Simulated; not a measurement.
C2H3O, SMILES `C=C[O+]` (charge 1, multiplicity 3).

Z-matrix (Å, degrees):
```
C
O 1 1.2347
H 1 1.1102 2 113.95
C 1 1.4181 3 121.84 2 180.00
H 4 1.0825 1 118.33 3 0.00
H 4 1.0831 5 121.75 1 -180.00
```
Charge +1, spin multiplicity 3.

Frozen-core energies in 6-31g from the program at a geometry from B3LYP-D3(BJ)/def2-TZVP; the HF reference has <S^2> = 2.06 and the T1 diagnostic is 0.029.

| level | energy (Ha) |
|---|---|
| HF | -151.90501 |
| MP2 | -152.14007 |
| CCSD | -152.17394 |
| CCSD(T) | -152.18105 |

Problem. Estimate the energies of CCSDT and CCSDT(Q), and give each level's difference from CCSDT(Q).

Solution. 
| level | energy (Ha) | difference from CCSDT(Q) (mHa) |
|---|---|---|
| MP2 | -152.14007 | 42.80 |
| CCSD | -152.17394 | 8.93 |
| CCSD(T) | -152.18105 | 1.82 |
| CCSDT | -152.18210 | 0.77 |
| CCSDT(Q) | -152.18287 | 0.00 |
